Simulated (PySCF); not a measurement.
Compound: C₄H₂ClF.
InChI=1S/C4H2ClF/c1-2-3-4(5)6/h1,3H/b4-3+

Method used: MP2 and CCSD/aug-cc-pVDZ in PySCF, restricted Hartree–Fock reference, 10 core orbitals frozen, non-relativistic, gas phase, PBE0-D3(BJ)/def2-SVP geometry.

E(HF) = -711.50444 Eh.

How large is the problem?

160 basis functions and 52 electrons; 10 orbitals frozen, which leaves o = 16 correlated occupied and v = 134 virtual orbitals. That is o·v = 2144 singles and o·v(o·v + 1)/2 = 2299440 distinct closed-shell doubles amplitudes before symmetry; the costliest CCSD step grows as o²v⁴ = 8.3 × 10^10.

What are the MP2 and CCSD correlation energies?

MP2 -0.8731 Eh and CCSD -0.9027 Eh, which gives totals of -712.37753 and -712.40712 Eh. That is 0.768 eV for each correlated electron at CCSD (2370 kJ/mol in all, 0.127 % of the total energy); MP2 gives 96.7 % of the CCSD value.

What is the T1 diagnostic?

0.0127, below the customary warning level of 0.02. It is the norm of the spatial-orbital singles amplitudes over the root of the number of correlated electrons, so the norm is 0.072.

How does correlation change the dipole moment?

HF gives 1.02 D and CCSD (unrelaxed density) 0.92 D, a change of -0.10 D.

Connected triples and the basis-set limit are missing.

The job also held the EOM ionisation roots. Hardware: one thread of an Arm Neoverse V2 (shared host). Cost: 6.2 min wall, 2.9 GiB resident at most.
